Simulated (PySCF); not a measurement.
**C2H3Cl3 (1,1,1-trichloroethane): levels of theory compared**

Aim: a comparison of 6 runs (HF/3-21G, B3LYP/6-31G*, M06-2X/def2-SVP, TPSS/def2-SVP, revPBE/def2-SVP, wB97X/def2-SVP) of C2H3Cl3 (1,1,1-trichloroethane). 

The calculation is run with PySCF 2.14.0.

1 further run of the same task is left out (set aside as unsound or not needed).

### Step 1. The molecule

C2H3Cl3 has 8 atoms, charge 0, and is taken as a singlet. As SMILES, `CC(Cl)(Cl)Cl`. One bond was lengthened or shortened from a relaxed shape.

Bond lengths: C1–C2 1.507 Å, C2–Cl3 1.775 Å, C2–Cl4 1.775 Å, C2–Cl5 2.041 Å, C1–H6 1.090 Å, C1–H7 1.090 Å, C1–H8 1.090 Å. Some angles: C1–C2–Cl3 110.1°, C1–C2–Cl4 110.1°, C1–C2–Cl5 110.1°, Cl3–C2–Cl4 108.9°, Cl3–C2–Cl5 108.9°, Cl4–C2–Cl5 108.9°, C2–C1–H6 109.4°, C2–C1–H7 109.4°, C2–C1–H8 109.4°, H6–C1–H7 109.6°.

### Step 2. The energy at HF/3-21G (run 1)

The input, job.py:

```python
from pyscf import gto

mol = gto.Mole()
mol.atom = '''
C     -0.877052    -0.717994     1.442328
C     -0.192442     0.645689    -0.962953
Cl    -0.933215     3.905977    -0.688471
Cl    -1.905177    -0.642651    -3.543752
Cl     3.583450     0.278678    -1.663772
H     -2.895317    -0.508404     1.795272
H     -0.413672    -2.715548     1.250256
H      0.185560     0.089354     3.011065
'''
mol.verbose = 4
mol.spin = 0
mol.charge = 0
mol.basis = '3-21g'
mol.unit = 'bohr'
mol.max_memory = 1860
mol.build()

mf = mol.RHF()
mf.conv_tol = 1e-10
mf.kernel()
if not mf.converged:
    mf = mf.newton().run(mf.mo_coeff, mf.mo_occ)

e_tot = mf.e_tot
print('E = %.10f Eh' % e_tot)
```

Run with:

```bash
$ OMP_NUM_THREADS=1 python job.py
```

Output:

```text
PySCF version 2.14.0

[INPUT] num. atoms = 8
[INPUT] num. electrons = 66
[INPUT] charge = 0
[INPUT] spin (= nelec alpha-beta = 2S) = 0
[INPUT] symmetry False subgroup None
[INPUT] Mole.unit = bohr
[INPUT] Symbol           X                Y                Z      unit          X                Y                Z       unit  Magmom
[INPUT]  1 C     -0.464115931192  -0.379946062377   0.763247108272 AA   -0.877052000000  -0.717994000000   1.442328000000 Bohr   0.0
[INPUT]  2 C     -0.101835920824   0.341683904142  -0.509572782787 AA   -0.192442000000   0.645689000000  -0.962953000000 Bohr   0.0
[INPUT]  3 Cl    -0.493836110889   2.066954014778  -0.364323163579 AA   -0.933215000000   3.905977000000  -0.688471000000 Bohr   0.0
[INPUT]  4 Cl    -1.008176251169  -0.340076263775  -1.875272799552 AA   -1.905177000000  -0.642651000000  -3.543752000000 Bohr   0.0
[INPUT]  5 Cl     1.896280076471   0.147470046785  -0.880430226567 AA    3.583450000000   0.278678000000  -1.663772000000 Bohr   0.0
[INPUT]  6 H     -1.532135774789  -0.269035810741   0.950017029803 AA   -2.895317000000  -0.508404000000   1.795272000000 Bohr   0.0
[INPUT]  7 H     -0.218905795196  -1.437006116759   0.661606983016 AA   -0.413672000000  -2.715548000000   1.250256000000 Bohr   0.0
[INPUT]  8 H      0.098194123258   0.047284100505   1.593386978599 AA    0.185560000000   0.089354000000   3.011065000000 Bohr   0.0

nuclear repulsion = 349.469570622453
number of shells = 37
number of NR pGTOs = 120
number of NR cGTOs = 63
basis = 3-21g
ecp = {}

******** <class 'pyscf.scf.hf.RHF'> ********
method = RHF
initial guess = minao
damping factor = 0
level_shift factor = 0
DIIS = <class 'pyscf.scf.diis.CDIIS'>
diis_start_cycle = 1
diis_space = 8
diis_damp = 0
SCF conv_tol = 1e-10
SCF conv_tol_grad = None
SCF max_cycles = 50
direct_scf = True
direct_scf_tol = 1e-13
Set gradient conv threshold to 1e-05
Initial guess from minao.
init E= -1448.48715856523
  HOMO = -0.378440923366924  LUMO = -0.0110505058326757  gap/eV = 9.99720
cycle= 1 E= -1448.68632195982  delta_E= -0.199  |g|= 0.752  |ddm|= 2.66
  HOMO = -0.428640229909332  LUMO = -0.0814123358731211  gap/eV = 9.44855
cycle= 2 E= -1448.7929170557  delta_E= -0.107  |g|= 0.669  |ddm|= 1.75
  HOMO = -0.452140875110583  LUMO = 0.0349454089210144  gap/eV = 13.25429
cycle= 3 E= -1448.90196221737  delta_E= -0.109  |g|= 0.0563  |ddm|= 0.652
  HOMO = -0.451619664816502  LUMO = 0.0596986920078026  gap/eV = 13.91368
cycle= 4 E= -1448.90380871483  delta_E= -0.00185  |g|= 0.0122  |ddm|= 0.161
  HOMO = -0.452766124326899  LUMO = 0.0583364736889957  gap/eV = 13.90781
cycle= 5 E= -1448.90393263669  delta_E= -0.000124  |g|= 0.00408  |ddm|= 0.0402
  HOMO = -0.452893558797325  LUMO = 0.0584944944713977  gap/eV = 13.91558
cycle= 6 E= -1448.90394400172  delta_E= -1.14e-05  |g|= 0.00109  |ddm|= 0.0116
  HOMO = -0.452908479125093  LUMO = 0.0587794468299885  gap/eV = 13.92374
cycle= 7 E= -1448.90394502177  delta_E= -1.02e-06  |g|= 0.000255  |ddm|= 0.00397
  HOMO = -0.452976839745808  LUMO = 0.0587227172973002  gap/eV = 13.92405
cycle= 8 E= -1448.90394509287  delta_E= -7.11e-08  |g|= 6.17e-05  |ddm|= 0.00116
  HOMO = -0.452969001906446  LUMO = 0.0587251037917298  gap/eV = 13.92391
cycle= 9 E= -1448.90394509687  delta_E= -4e-09  |g|= 1.93e-05  |ddm|= 0.00023
  HOMO = -0.45297233050997  LUMO = 0.0587233950118375  gap/eV = 13.92395
cycle= 10 E= -1448.90394509739  delta_E= -5.15e-10  |g|= 5.61e-06  |ddm|= 8.44e-05
  HOMO = -0.452972901366756  LUMO = 0.0587232041393224  gap/eV = 13.92396
cycle= 11 E= -1448.90394509744  delta_E= -5.5e-11  |g|= 1.75e-06  |ddm|= 2.61e-05
  HOMO = -0.452973036290516  LUMO = 0.0587232749310713  gap/eV = 13.92397
Extra cycle  E= -1448.90394509745  delta_E= -4.09e-12  |g|= 9.73e-07  |ddm|= 5.08e-06
converged SCF energy = -1448.90394509745
E = -1448.9039450974 Eh
```

Run time: 2.6 s. Hardware: 1 thread of Intel Xeon at 2.70GHz, shared host; peak memory 0.13 GiB.

### Step 3. A single-point energy at B3LYP/6-31G(d) (spherical functions) (run 2)

The input, geometry.xyz:

```xyz
8

C     -0.464116    -0.379946     0.763247
C     -0.101836     0.341684    -0.509573
Cl    -0.493836     2.066954    -0.364323
Cl    -1.008176    -0.340076    -1.875273
Cl     1.896280     0.147470    -0.880430
H     -1.532136    -0.269036     0.950017
H     -0.218906    -1.437006     0.661607
H      0.098194     0.047284     1.593387
```

The input, job.py:

```python
from pyscf import gto, dft

mol = gto.M(
    atom='geometry.xyz',
    spin=0,
    verbose=3,
    basis='6-31g*',
    max_memory=1860,
)

mf = dft.RKS(mol, xc='b3lyp')
mf.conv_tol = 1e-10
mf.grids.level = 5
mf.kernel()
if not mf.converged:
    mf = mf.newton().run(mf.mo_coeff, mf.mo_occ)

e_final = mf.e_tot
print('Final energy', e_final)
```

Run with:

```bash
$ OMP_NUM_THREADS=1 python job.py
```

Output:

```text
converged SCF energy = -1458.57573936654
Final energy -1458.575739366541
```

Run time: 39 s. Hardware: 1 thread of Intel Xeon at 2.70GHz, shared host; peak memory 0.46 GiB.

Runs 3 to 5 aren't shown in full; the table further down has their settings and results.

### Step 4. The energy at wB97X/def2-SVP (run 6)

The input, input.py:

```python
from pyscf import gto, dft

system = gto.Mole()
system.atom = '''
C     -0.464116    -0.379946     0.763247
C     -0.101836     0.341684    -0.509573
Cl    -0.493836     2.066954    -0.364323
Cl    -1.008176    -0.340076    -1.875273
Cl     1.896280     0.147470    -0.880430
H     -1.532136    -0.269036     0.950017
H     -0.218906    -1.437006     0.661607
H      0.098194     0.047284     1.593387
'''
system.verbose = 4
system.basis = 'def2-svp'
system.max_memory = 1860
system.build()

mf = dft.RKS(system)
mf.xc = 'wb97x'
mf.conv_tol = 1e-10
mf.grids.level = 5
mf.kernel()
if not mf.converged:
    mf = mf.newton().run(mf.mo_coeff, mf.mo_occ)

etot = mf.e_tot
print('Final energy', etot)
```

Run with:

```bash
$ OMP_NUM_THREADS=1 python input.py
```

Output:

```text
PySCF version 2.14.0

[... 77 lines left out ...]
converged SCF energy = -1458.08060079961
Final energy -1458.0806007996114
```

Run time: 50 s. Hardware: 1 thread of Intel Xeon at 2.70GHz, shared host; peak memory 0.51 GiB.

### Step 5. All runs side by side

```csv
run,level,integration grid,energy (Eh),dipole moment (D),HOMO energy (eV),LUMO energy (eV),wall time
1,HF/3-21G,–,-1448.903945,2.89,-12.33,1.60,2.6 s
2,B3LYP/6-31G* (spherical functions),5,-1458.575739,2.45,-8.36,-2.35,39 s
3,M06-2X/def2-SVP,5,-1458.024197,2.27,-9.92,-0.76,52 s
4,TPSS/def2-SVP,5,-1458.185352,2.26,-7.16,-2.74,45 s
5,revPBE/def2-SVP,5,-1457.829803,2.18,-6.93,-2.69,26 s
6,wB97X/def2-SVP,5,-1458.080601,2.27,-10.99,0.46,50 s
```

### Step 6. What came out

| quantity | value |
| --- | --- |
| run 6: total energy | -1458.08060 Eh |
| run 6: dipole moment | 2.27 D |
| run 6: HOMO energy | -10.99 eV |
| run 6: LUMO energy | 0.46 eV |
| run 6: HOMO–LUMO gap | 11.45 eV |

The dipole moment (its size) runs from 2.18 D (revPBE/def2-SVP) to 2.89 D (HF/3-21G). The two ends differ in method and basis. The HOMO–LUMO gap runs from 4.23 eV (revPBE/def2-SVP) to 13.92 eV (HF/3-21G). Totals of different functionals can't be ranked against each other. All runs together took 3.6 min, the longest 52 s.
